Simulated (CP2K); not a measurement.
# C2H5S (SMILES [CH2]CS): UBLYP-D4/SZV-MOLOPT-GTH (core potential, ngrids 4)

Aim: the energy difference between two shapes of C2H5S at UBLYP-D4/SZV-MOLOPT-GTH (core potential, ngrids 4), from 2 runs. 

The calculation is run with CP2K 2026.2.

3 further runs of the same task are left out: 3 set aside as unsound or not needed.

## 1. The structure to begin with

C2H5S has 8 atoms, charge 0, and is taken as a doublet. As SMILES, `[CH2]CS`. The shape is that of a GFN2-xTB optimisation. This is one conformer, not always the lowest.

Bond lengths: C1–C2 1.425 Å, C2–S3 1.941 Å, C1–H4 1.073 Å, C1–H5 1.075 Å, C2–H6 1.086 Å, C2–H7 1.086 Å, S3–H8 1.331 Å. Angles: C1–C2–S3 108.6°, C1–C2–H6 114.9°, C1–C2–H7 115.4°, S3–C2–H6 100.7°, S3–C2–H7 103.6°, C2–C1–H4 120.4°, C2–C1–H5 120.5°, C2–S3–H8 95.1°, H6–C2–H7 111.9°, H4–C1–H5 117.7°.

## 2. Energy and gradient at UBLYP-D4/SZV-MOLOPT-GTH (core potential, ngrids 4)

File molecule.inp:

```
&GLOBAL
  PROJECT molecule
  RUN_TYPE ENERGY_FORCE
  PRINT_LEVEL MEDIUM
&END GLOBAL

&FORCE_EVAL
  METHOD QUICKSTEP
  &DFT
    BASIS_SET_FILE_NAME BASIS_MOLOPT
    POTENTIAL_FILE_NAME GTH_POTENTIALS
    MULTIPLICITY 2
    UKS T
    # Quickstep
    &QS
      METHOD GAPW
      EPS_DEFAULT 1.0E-10
    &END QS
    &MGRID
      CUTOFF 250
      REL_CUTOFF 50
      NGRIDS 4
    &END MGRID
    &POISSON
      PERIODIC NONE
      POISSON_SOLVER MULTIPOLE
    &END POISSON
    &SCF
      SCF_GUESS ATOMIC
      EPS_SCF 1.0E-06
      MAX_SCF 30
      &OT
        MINIMIZER CG
        PRECONDITIONER FULL_SINGLE_INVERSE
      &END OT
      &OUTER_SCF
        EPS_SCF 1.0E-06
        MAX_SCF 10
      &END OUTER_SCF
    &END SCF
    &XC
      &XC_FUNCTIONAL BLYP
      &END XC_FUNCTIONAL
      &VDW_POTENTIAL
        POTENTIAL_TYPE PAIR_POTENTIAL
        &PAIR_POTENTIAL
          TYPE DFTD4
          REFERENCE_FUNCTIONAL BLYP
        &END PAIR_POTENTIAL
      &END VDW_POTENTIAL
    &END XC
    &PRINT
      &MOMENTS
        PERIODIC F
        REFERENCE COM
        MAX_MOMENT 1
      &END MOMENTS
      &MO_CUBES
        NLUMO 3
        NHOMO -1
        WRITE_CUBE F
      &END MO_CUBES
      &HIRSHFELD OFF
      &END HIRSHFELD
    &END PRINT
  &END DFT
  # structure
  &SUBSYS
    # vacuum box
    &CELL
      ABC 9.4 9.7 10.1
      PERIODIC NONE
    &END CELL
    &COORD
      C     -0.507740     0.344390    -0.857000
      C      0.626850     0.186250    -0.008920
      S      0.010870    -0.320700     1.760750
      H     -1.084640     1.249000    -0.829300
      H     -0.931440    -0.502520    -1.364960
      H      1.158160     1.105680     0.218980
      H      1.305690    -0.616310    -0.282700
      H     -0.577750    -1.445800     1.363140
    &END COORD
    &TOPOLOGY
      &CENTER_COORDINATES
      &END CENTER_COORDINATES
    &END TOPOLOGY
    &KIND C
      BASIS_SET SZV-MOLOPT-GTH-q4
      POTENTIAL GTH-BLYP-q4
    &END KIND
    &KIND S
      BASIS_SET SZV-MOLOPT-GTH-q6
      POTENTIAL GTH-BLYP-q6
    &END KIND
    &KIND H
      BASIS_SET SZV-MOLOPT-GTH-q1
      POTENTIAL GTH-BLYP-q1
    &END KIND
  &END SUBSYS
  &PRINT
    &FORCES ON
    &END FORCES
  &END PRINT
&END FORCE_EVAL
```

The run is started by

```
$ OMP_NUM_THREADS=1 cp2k.psmp -i molecule.inp > molecule.out 2>&1
```

What it wrote:

```text
CP2K| version string:                                       CP2K version 2026.2
[...]
 GLOBAL| Method name                                                        CP2K
[...]
 GLOBAL| Run type                                                   ENERGY_FORCE
[...]
 DFT| Spin unrestricted (spin-polarized) Kohn-Sham calculation               UKS
 DFT| Multiplicity                                                             2
[...]
 DFT| Charge                                                                   0
[...]
 FUNCTIONAL| BECKE88:
 FUNCTIONAL| LYP:
[...]
 QS| Method:                                                                GAPW
[...]
 QS| Density cutoff [a.u.]:                                                125.0
[...]
 QS| Relative density cutoff [a.u.]:                                        25.0
[...]
                             - Atoms:                                          8
[...]
                             - Spherical basis functions:                     17
[...]
 Number of electrons:                                                         10
[...]
     1 OT CG       0.80E-01    1.7     0.17318629       -22.6930879870 -2.27E+01
[...]
     5 OT CG       0.16E+00    1.8     0.00000052       -24.1571180707 -3.34E-11
  *** SCF run converged in     5 steps ***
[...]
  Overlap energy of the core charge distribution:               0.00000187592099
  Self energy of the core charge distribution:                -57.93390149043979
  Core Hamiltonian energy:                                     18.12231985529755
  Hartree energy:                                              35.35465064669528
  Exchange-correlation energy:                                 -7.69487477640918
  Dispersion energy:                                           -0.01070700804910
[...]
                     Mulliken Population Analysis
 #  Atom  Element  Kind  Atomic population (alpha,beta) Net charge  Spin moment
       1     C        1         2.607605     1.753368    -0.360973     0.854237
       2     C        1         2.165861     2.254385    -0.420246    -0.088523
       3     S        2         3.119884     2.844372     0.035744     0.275512
       4     H        3         0.406414     0.433303     0.160283    -0.026889
       5     H        3         0.408779     0.435701     0.155520    -0.026922
       6     H        3         0.416313     0.403399     0.180288     0.012914
       7     H        3         0.417207     0.409713     0.173080     0.007494
       8     H        3         0.457937     0.465760     0.076304    -0.007823
 # Total charge and spin       10.000000     9.000000    -0.000000     1.000000
[...]
  Dipole moment [Debye]
    X= -0.1056355E+00 Y= -0.1045998E+01 Z= -0.6719615E-01  Total=      1.0534636
[...]
 HOMO - LUMO gap [eV] :    2.143807
[...]
 ENERGY| Total FORCE_EVAL ( QS ) energy [hartree]            -24.157118070716280
 FORCES| Atomic forces [hartree/bohr]
 FORCES|   Atom     x               y               z               |f|
 FORCES|      1 -6.40313637E-02  5.29267058E-03 -3.96960547E-02   7.55235371E-02
 FORCES|      2  6.78948235E-02 -6.34781665E-03  3.26013844E-02   7.55834115E-02
 FORCES|      3 -9.75760645E-03 -1.18668527E-02  6.43043504E-03   1.66548363E-02
 FORCES|      4  1.00487974E-02 -1.81841581E-02 -3.95828156E-03   2.11497028E-02
 FORCES|      5  7.03764698E-03  1.96530500E-02  7.47940299E-03   2.21745872E-02
 FORCES|      6 -6.48069384E-03 -2.10241282E-02 -8.69388200E-03   2.36558015E-02
 FORCES|      7 -1.00022193E-02  2.24447349E-02  1.57785807E-03   2.46231629E-02
 FORCES|      8  5.13246989E-03  9.65857124E-03  3.99510945E-03   1.16443611E-02
 FORCES| Sum    -1.58145406E-04 -3.73929001E-04 -2.64028320E-04
 FORCES| Total atomic force                                       4.84297244E-04
[...]
```

Run time: 1.7 min. Hardware: 1 thread of Intel Xeon Platinum 8259CL at 2.50GHz (Skylake/Cascade Lake), shared host; peak memory 0.63 GiB.

## 3. The distorted shape, same level

File job.inp:

```
&GLOBAL
   PROJECT job
   RUN_TYPE ENERGY_FORCE
   PRINT_LEVEL MEDIUM
&END GLOBAL

&FORCE_EVAL
   METHOD QS
   &DFT
      BASIS_SET_FILE_NAME BASIS_MOLOPT
      POTENTIAL_FILE_NAME GTH_POTENTIALS
      MULTIPLICITY 2
      LSD T
      &QS
         METHOD GAPW
         EPS_DEFAULT 1.0E-10
      &END QS
      # plane-wave cutoff in Ry
      &MGRID
         CUTOFF 250
         REL_CUTOFF 50
         NGRIDS 4
      &END MGRID
      # no periodic images
      &POISSON
         PERIODIC NONE
         POISSON_SOLVER MULTIPOLE
      &END POISSON
      &SCF
         SCF_GUESS ATOMIC
         EPS_SCF 1.0E-06
         MAX_SCF 30
         &OT
            MINIMIZER CG
            PRECONDITIONER FULL_SINGLE_INVERSE
         &END OT
         &OUTER_SCF
            EPS_SCF 1.0E-06
            MAX_SCF 10
         &END OUTER_SCF
      &END SCF
      # exchange and correlation
      &XC
         &XC_FUNCTIONAL BLYP
         &END XC_FUNCTIONAL
         &VDW_POTENTIAL
            POTENTIAL_TYPE PAIR_POTENTIAL
            &PAIR_POTENTIAL
               TYPE DFTD4
               REFERENCE_FUNCTIONAL BLYP
            &END PAIR_POTENTIAL
         &END VDW_POTENTIAL
      &END XC
      &PRINT
         &MOMENTS
            PERIODIC F
            REFERENCE COM
            MAX_MOMENT 1
         &END MOMENTS
         &MO_CUBES
            NLUMO 3
            NHOMO -1
            WRITE_CUBE F
         &END MO_CUBES
         &HIRSHFELD OFF
         &END HIRSHFELD
      &END PRINT
   &END DFT
   # structure
   &SUBSYS
      # box in angstrom
      &CELL
         ABC 9.4 9.7 10
         PERIODIC NONE
      &END CELL
      &COORD
         C     -0.464755     0.305269    -0.849923
         C      0.583168     0.177315    -0.099732
         S      0.000470    -0.318238     1.736769
         H     -1.098334     1.261030    -0.738379
         H     -0.888563    -0.596270    -1.266359
         H      1.220183     1.210611     0.210714
         H      1.349778    -0.594577    -0.210661
         H     -0.525416    -1.472637     1.374835
      &END COORD
      &TOPOLOGY
         &CENTER_COORDINATES
         &END CENTER_COORDINATES
      &END TOPOLOGY
      &KIND C
         BASIS_SET SZV-MOLOPT-GTH-q4
         POTENTIAL GTH-BLYP-q4
      &END KIND
      &KIND S
         BASIS_SET SZV-MOLOPT-GTH-q6
         POTENTIAL GTH-BLYP-q6
      &END KIND
      &KIND H
         BASIS_SET SZV-MOLOPT-GTH-q1
         POTENTIAL GTH-BLYP-q1
      &END KIND
   &END SUBSYS
   # extra output
   &PRINT
      &FORCES ON
      &END FORCES
   &END PRINT
&END FORCE_EVAL
```

The run is started by

```
$ OMP_NUM_THREADS=1 cp2k.psmp -i job.inp > job.out 2>&1
```

What it wrote, cut to the lines that bear on the results:

```text
CP2K| version string:                                       CP2K version 2026.2
[...]
 GLOBAL| Method name                                                        CP2K
[...]
 GLOBAL| Run type                                                   ENERGY_FORCE
[...]
 DFT| Spin unrestricted (spin-polarized) Kohn-Sham calculation               UKS
 DFT| Multiplicity                                                             2
[...]
 DFT| Charge                                                                   0
[...]
 FUNCTIONAL| BECKE88:
 FUNCTIONAL| LYP:
[...]
 QS| Method:                                                                GAPW
[...]
 QS| Density cutoff [a.u.]:                                                125.0
[...]
 QS| Relative density cutoff [a.u.]:                                        25.0
[...]
                             - Atoms:                                          8
[...]
                             - Spherical basis functions:                     17
[...]
 Number of electrons:                                                         10
[...]
     1 OT CG       0.80E-01    1.6     0.18721809       -22.4553787431 -2.25E+01
[...]
     7 OT CG       0.21E+00    1.7     0.00000082       -24.0919062959 -6.47E-11
  *** SCF run converged in     7 steps ***
[...]
  Overlap energy of the core charge distribution:               0.00000294671338
  Self energy of the core charge distribution:                -57.93390149043979
  Core Hamiltonian energy:                                     18.20023006272468
  Hartree energy:                                              35.31866669535776
  Exchange-correlation energy:                                 -7.68402516460700
  Dispersion energy:                                           -0.01083991596128
[...]
                     Mulliken Population Analysis
 #  Atom  Element  Kind  Atomic population (alpha,beta) Net charge  Spin moment
       1     C        1         2.535587     1.833736    -0.369323     0.701851
       2     C        1         2.143082     2.252102    -0.395184    -0.109021
       3     S        2         3.203284     2.773017     0.023699     0.430267
       4     H        3         0.404926     0.428957     0.166117    -0.024031
[...]
  Dipole moment [Debye]
    X= -0.1035491E-01 Y= -0.9999848E+00 Z=  0.1929550E+00  Total=      1.0184834
[...]
 HOMO - LUMO gap [eV] :    1.801157
[...]
 ENERGY| Total FORCE_EVAL ( QS ) energy [hartree]            -24.091906295973200
[...]
```

Wall time 1.8 min (1 thread of Intel Xeon Platinum 8259CL at 2.50GHz (Skylake/Cascade Lake), shared host); peak memory 0.61 GiB.

## 4. What came out

Level: UBLYP-D4/SZV-MOLOPT-GTH (core potential, ngrids 4).

| quantity | value |
| --- | --- |
| first shape: total energy | -24.15712 Eh |
| first shape: dipole moment | 1.05 D |
| first shape: HOMO energy (highest over α and β) | -1.31 eV |
| first shape: LUMO energy (lowest over α and β) | 0.70 eV |
| first shape: dispersion energy | -28.11 kJ/mol |
| first shape: ⟨S²⟩ | 0.756 |
| first shape: largest force on an atom | 3.887 eV/Å |
| distorted shape: total energy | -24.09191 Eh |
| distorted shape: dipole moment | 1.02 D |
| distorted shape: HOMO energy (highest over α and β) | -1.31 eV |
| distorted shape: LUMO energy (lowest over α and β) | 0.46 eV |
| distorted shape: dispersion energy | -28.46 kJ/mol |
| distorted shape: ⟨S²⟩ | 0.759 |
| distorted shape: largest force on an atom | 15.333 eV/Å |
| energy change with the atoms displaced | 1.775 eV |

What this shows: With the atoms displaced the energy rises by 1.77 eV (171 kJ/mol). The first shape isn't relaxed at this level, so the change isn't measured from a minimum. The minimal basis adds a large error of its own. The largest force (first shape) is 3.89 eV/Å: the shape isn't a stationary point for this species at this level.
